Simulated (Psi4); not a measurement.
# CH7AlSi (SMILES [CH3][AlH][SiH3]): B3LYP/cc-pVDZ (sweep point 4)

Aim: the vertical ionisation energy of CH7AlSi at B3LYP/cc-pVDZ (sweep point 4), from 2 runs. 

Program for the calculation: Psi4 1.11.

4 further runs of the same task are left out: 4 set aside as unsound or not needed.

**1. The structure to begin with**

CH7AlSi has 10 atoms, charge 0, and is taken as a singlet. As SMILES, `[CH3][AlH][SiH3]`. The shape is that of a PBE0-D4/def2-TZVP optimisation.

Bond lengths: C1–Al2 1.953 Å, Al2–Si3 2.461 Å, C1–H4 1.096 Å, C1–H5 1.092 Å, C1–H6 1.096 Å, Al2–H7 1.593 Å, Si3–H8 1.494 Å, Si3–H9 1.494 Å, Si3–H10 1.490 Å. Some angles: C1–Al2–Si3 120.6°, C1–Al2–H7 118.9°, Si3–Al2–H7 120.4°, Al2–C1–H4 110.5°, Al2–C1–H5 113.7°, Al2–C1–H6 110.2°, Al2–Si3–H8 110.9°, Al2–Si3–H9 110.7°, Al2–Si3–H10 114.1°, H4–C1–H5 108.0°.

**2. A single-point energy at B3LYP/cc-pVDZ (sweep point 4)**

calc.in reads:

```
memory 1.6 GB

molecule m {
  C     -1.428400     0.967200    -0.792400
  Al     0.409100     0.309500    -0.720900
  Si     1.161700    -1.107300     1.145400
  H     -1.909200     0.659300    -1.727500
  H     -2.050600     0.624100     0.036600
  H     -1.438000     2.063000    -0.790400
  H      1.416900     0.709200    -1.887700
  H      0.334900    -2.347600     1.241000
  H      1.000200    -0.395000     2.448500
  H      2.586600    -1.533600     1.050400
  symmetry c1
}

set {
  basis                cc-pVDZ
  reference            rks
  puream               true
  scf_type             pk
  dft_radial_points    50
  dft_spherical_points 194
}

E = energy("b3lyp")
```

On the command line:

```
$ psi4 -i calc.in -o calc.out -n 1
```

calc.out:

```text
[...]
  Running in c1 symmetry.
[...]
  Nuclear repulsion =  127.815678252016326
[...]
  Multiplicity = 1
[...]
  Nalpha       = 20
  Nbeta        = 20
[...]
    Number of basis functions: 85
[...]
   @RKS iter   1:  -573.95912072003250   -4.21958e-01   8.59948e-03 ADIIS/DIIS
[...]
   @RKS iter   8:  -574.26120598447562   -2.12740e-08   2.91307e-07 DIIS
[...]
    Orbital Energies [Eh]
    ---------------------
    Doubly Occupied:
       1A    -66.117283     2A    -56.051807     3A    -10.162904
       4A     -5.267137     5A     -4.137549     6A     -3.625493
       7A     -3.625370     8A     -3.624618     9A     -2.695421
      10A     -2.687833    11A     -2.686911    12A     -0.682950
      13A     -0.528951    14A     -0.400385    15A     -0.396113
      16A     -0.390552    17A     -0.340497    18A     -0.340443
      19A     -0.290457    20A     -0.260226
[...]
  @RKS Final Energy:  -574.26120598447562
   => Energetics <=
    Nuclear Repulsion Energy =            127.8156782520163262
    One-Electron Energy =               -1048.1086095501866566
    Two-Electron Energy =                 384.4409034738502555
    DFT Exchange-Correlation Energy =     -38.4091781601556761
    Empirical Dispersion Energy =           0.0000000000000000
    VV10 Nonlocal Energy =                  0.0000000000000000
    Total Energy =                       -574.2612059844756232
[...]
 Multipole Moments:
 ------------------------------------------------------------------------------------
     Multipole            Electronic (a.u.)      Nuclear  (a.u.)        Total (a.u.)
 ------------------------------------------------------------------------------------
 L = 1.  Multiply by 2.5417464519 to convert [e a0] to [Debye]
 Dipole X            :          2.0855526           -2.4225707           -0.3370181
 Dipole Y            :         -0.1208529            0.3413707            0.2205178
 Dipole Z            :         -0.9539019            0.7769082           -0.1769937
 Magnitude           :                                                    0.4399273
[...]
```

Run time: 15 s. Hardware: 1 thread of Intel Xeon Platinum 8259CL at 2.50GHz (Skylake/Cascade Lake), shared host; peak memory 0.59 GiB.

**3. The doublet cation at the same level**

job.inp reads:

```
memory 1600 MB

molecule geom {
  1 2
  C     -1.428400     0.967200    -0.792400
  Al     0.409100     0.309500    -0.720900
  Si     1.161700    -1.107300     1.145400
  H     -1.909200     0.659300    -1.727500
  H     -2.050600     0.624100     0.036600
  H     -1.438000     2.063000    -0.790400
  H      1.416900     0.709200    -1.887700
  H      0.334900    -2.347600     1.241000
  H      1.000200    -0.395000     2.448500
  H      2.586600    -1.533600     1.050400
  symmetry c1
}

set {
  basis cc-pVDZ
  reference uks
  puream true
  scf_type pk
  dft_radial_points 50
  dft_spherical_points 194
  maxiter 100
}

energy_value, wavefunction = energy('b3lyp', return_wfn=True)
print_variables()
```

On the command line:

```
$ psi4 -i job.inp -o job.out -n 1
```

job.out:

```text
[...]
  Running in c1 symmetry.
[...]
  Nuclear repulsion =  127.815678252016326
[...]
  Multiplicity = 2
[...]
  Nalpha       = 20
  Nbeta        = 19
[...]
    Number of basis functions: 85
[...]
   @UKS iter   1:  -573.64006330490372   -1.02901e-01   8.29374e-03 DIIS/ADIIS
[...]
   @UKS iter  11:  -573.92009172795190   -1.17914e-07   3.46111e-07 DIIS
[...]
   @S^2 Observed:                7.543471696E-01
[...]
    Orbital Energies [Eh]
    ---------------------
    Alpha Occupied:
       1A    -66.361798     2A    -56.296984     3A    -10.371701
       4A     -5.511489     5A     -4.380296     6A     -3.874602
       7A     -3.867413     8A     -3.867240     9A     -2.936429
      10A     -2.934861    11A     -2.927731    12A     -0.885057
      13A     -0.763613    14A     -0.615255    15A     -0.592819
      16A     -0.589837    17A     -0.554141    18A     -0.553814
      19A     -0.508086    20A     -0.502624
    Alpha Virtual:
      21A     -0.272932    22A     -0.195415    23A     -0.184781
      24A     -0.137598    25A     -0.122514    26A     -0.118398
[...]
  @UKS Final Energy:  -573.92009172795190
   => Energetics <=
    Nuclear Repulsion Energy =            127.8156782520163262
    One-Electron Energy =               -1039.0612007724926116
    Two-Electron Energy =                 375.4880418129981763
    DFT Exchange-Correlation Energy =     -38.1626110204738467
    Empirical Dispersion Energy =           0.0000000000000000
    VV10 Nonlocal Energy =                  0.0000000000000000
    Total Energy =                       -573.9200917279518990
[...]
 Multipole Moments:
 ------------------------------------------------------------------------------------
     Multipole            Electronic (a.u.)      Nuclear  (a.u.)        Total (a.u.)
 ------------------------------------------------------------------------------------
 L = 1.  Multiply by 2.5417464519 to convert [e a0] to [Debye]
 Dipole X            :          2.3196754           -2.4225707           -0.1028953
 Dipole Y            :         -0.3023115            0.3413707            0.0390592
 Dipole Z            :         -0.7859517            0.7769082           -0.0090435
 Magnitude           :                                                    0.1104303
[...]
```

Wall time 19 s (1 thread of Intel Xeon Platinum 8259CL at 2.50GHz (Skylake/Cascade Lake), shared host); peak memory 0.59 GiB.

**4. What came out**

At B3LYP/cc-pVDZ (sweep point 4):

| quantity | value |
| --- | --- |
| singlet CH7AlSi: total energy | -574.26121 Eh |
| singlet CH7AlSi: dipole moment | 1.12 D |
| singlet CH7AlSi: HOMO energy | -7.08 eV |
| singlet CH7AlSi: LUMO energy | -1.86 eV |
| singlet CH7AlSi: HOMO–LUMO gap | 5.23 eV |
| doublet cation: total energy | -573.92009 Eh |
| doublet cation: HOMO energy (highest over α and β) | -13.18 eV |
| doublet cation: LUMO energy (lowest over α and β) | -11.45 eV |
| doublet cation: ⟨S²⟩ | 0.754 |
| vertical ionisation energy (to the doublet cation) | 9.282 eV |

What this shows: Removing an electron at fixed nuclei costs 9.28 eV (896 kJ/mol). −ε(HOMO) before ionisation, 7.08 eV, is 2.20 eV below this ionisation energy.
